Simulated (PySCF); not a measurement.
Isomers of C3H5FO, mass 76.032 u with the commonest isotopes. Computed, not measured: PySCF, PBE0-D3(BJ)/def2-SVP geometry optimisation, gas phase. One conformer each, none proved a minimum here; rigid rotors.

**Question.** Order these by rotational constant B, largest first.
A. `[CH3:1][CH2:2][C:3](=[O:4])[F:5]` with C1–C2–C3–O4 -127°
B. `F[C@H]1CCO1`
C. `[O:1]=[CH:2][CH2:3][CH2:4][F:5]` with O1–C2–C3–C4 138°, C2–C3–C4–F5 62°
D. `[F:1][CH2:2][C@@H:3]1[CH2:4][O:5]1` with F1–C2–C3–C4 -92° (epifluorohydrin)
E. `[CH3:1][O:2]/[CH:3]=[CH:4]\[F:5]` with C1–O2–C3–C4 2°
F. `[F:1][CH:2]1[CH2:3][O:4][CH2:5]1` with F1–C2–C3–O4 -124°, C2–C3–O4–C5 8°, C3–O4–C5–C2 -8°, F1–C2–C5–O4 124°
G. `[OH:1][C@@H:2]1[CH2:3][C@@H:4]1[F:5]` with H–O1–C2–C3 76°

**Answer.** G (5359 MHz), B (4960 MHz), F (4547 MHz), E (4292 MHz), A (3987 MHz), D (3208 MHz), C (2649 MHz).

**Question.** Order these by dipole moment, largest first.
A. `[O:1]=[CH:2][CH2:3][CH2:4][F:5]` with O1–C2–C3–C4 138°, C2–C3–C4–F5 62°
B. `[CH3:1][CH2:2][C:3](=[O:4])[F:5]` with C1–C2–C3–O4 -127° (propanoyl fluoride)
C. `[OH:1][C@@H:2]1[CH2:3][C@@H:4]1[F:5]` with H–O1–C2–C3 76°
D. `[CH3:1][O:2]/[CH:3]=[CH:4]/[F:5]` with C1–O2–C3–C4 0°
E. `[CH3:1][O:2]/[CH:3]=[CH:4]\[F:5]` with C1–O2–C3–C4 2°
F. `[F:1][CH:2]1[CH2:3][O:4][CH2:5]1` with F1–C2–C3–O4 -124°, C2–C3–O4–C5 8°, C3–O4–C5–C2 -8°, F1–C2–C5–O4 124°
G. `F[C@H]1CCO1`
H. `[F:1][CH2:2][C@@H:3]1[CH2:4][O:5]1` with F1–C2–C3–C4 -92° (epifluorohydrin)

**Answer.** B (2.94 D), G (2.66 D), A (2.31 D), D (2.03 D), C (1.59 D), F (1.22 D), H (0.51 D), E (0.21 D).

**Question.** Order these by rotational constant C, largest first.
A. `[F:1][CH:2]1[CH2:3][O:4][CH2:5]1` with F1–C2–C3–O4 -124°, C2–C3–O4–C5 8°, C3–O4–C5–C2 -8°, F1–C2–C5–O4 124°
B. `[O:1]=[CH:2][CH2:3][CH2:4][F:5]` with O1–C2–C3–C4 138°, C2–C3–C4–F5 62°
C. `[CH3:1][CH2:2][C:3](=[O:4])[F:5]` with C1–C2–C3–O4 -127°
D. `[OH:1][C@@H:2]1[CH2:3][C@@H:4]1[F:5]` with H–O1–C2–C3 76°
E. `[F:1][CH2:2][C@@H:3]1[CH2:4][O:5]1` with F1–C2–C3–C4 -92° (epifluorohydrin)
F. `F[C@H]1CCO1`

**Answer.** F (3974 MHz), D (3802 MHz), A (3661 MHz), C (3089 MHz), E (2925 MHz), B (2406 MHz).

```tsv
SMILES	point group	Ia (u·Å²)	Ib (u·Å²)	Ic (u·Å²)	κ	μa (D)	μb (D)	μc (D)
O=CCCF	C1	34.63	190.79	210.02	-0.96	1.79	1.46	0.06
F[C@H]1CCO1	C1	48.77	101.88	127.18	-0.69	1.72	1.93	0.65
FC[C@@H]1CO1	C1	34.61	157.53	172.76	-0.95	0.20	0.47	0.01
O[C@@H]1C[C@@H]1F	C1	65.79	94.31	132.92	-0.20	0.82	1.13	0.76
FC1COC1	Cs	45.70	111.15	138.03	-0.76	0.36	0.00	1.17
CCC(=O)F	C1	56.21	126.76	163.59	-0.70	2.83	0.19	0.75
CO/C=C/F	Cs	28.41	187.92	213.08	-0.96	1.60	1.26	0.00
CO/C=C\F	–	54.95	117.75	169.45	-0.58	0.14	0.16	0.05
```

Time and hardware: 8 timed runs behind this (PBE0-D3(BJ)/def2-SVP geometry optimisation; inputs of 10 atoms) took 11 to 29 s of wall time each (median 23 s), on one thread of various Arm Neoverse and Intel Xeon processors (where recorded). Some hosts were shared with other jobs.
